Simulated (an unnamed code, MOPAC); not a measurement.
Bonds to the group Y in football cage [(HSn)11(YSn)O14(OH)6]2+, six-coordinate site. Isolated molecules, 0 K electronic values unless said otherwise. Each species was relaxed from one start; no search for lower structures was made at this level. In the def2 sets, heavy atoms carry core potentials. Strings in code marks are SMILES.

Quantity: electronic energy of homolysis of the metal–ligand bond (relaxed doublet parts, no counterpoise, zero-point or spin–orbit term), in kcal/mol. Semi-empirical values (MOPAC) are differences of heats of formation. In def2-SVP and cc-pVDZ the basis set superposition error makes bonds too strong.

Level 1: PBE0-D3(BJ)/def2-SVP // PBE-D3(BJ)/def2-SVP (unnamed code)
Level 2: AM1 // PBE-D3(BJ)/def2-SVP (MOPAC)
Level 3: PM6 // PBE-D3(BJ)/def2-SVP (MOPAC)
Level 4: PM7 // PBE-D3(BJ)/def2-SVP (MOPAC)

```json
[
 {"species": "tert-butyl: football cage [(HSn)11(tert-butylSn)O14(OH)6]2+, six-coordinate site", "level 1": "65.6", "level 2": "15.6", "level 3": "27.7", "level 4": "9.73"},
 {"species": "methyl: football cage [(HSn)11(methylSn)O14(OH)6]2+, six-coordinate site", "level 1": "74.0", "level 2": "49.3", "level 3": "43.3", "level 4": "38.2"},
 {"species": "vinyl: football cage [(HSn)11(vinylSn)O14(OH)6]2+, six-coordinate site", "level 1": "79.4", "level 2": "57.8", "level 3": "47.8", "level 4": "46.0"}
]
```
